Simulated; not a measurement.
**How the surface energy of the (100) face (lowest termination tried) of rutile SnO2 moves with the method**

No measured value is used here.

Task: Put these levels in order of the surface energy of the (100) face (lowest termination tried) that they give for rutile SnO2, smallest first: PBE, PBEsol, r²SCAN.

Result: PBE (1.06 J/m²), PBEsol (1.28 J/m²), r²SCAN (1.46 J/m²)

Computed faces are unreconstructed. Each level is taken at its own relaxed cell. The program's density-functional and Hartree–Fock values are scalar-relativistic unless marked +SOC, with PAW data made under PBE.
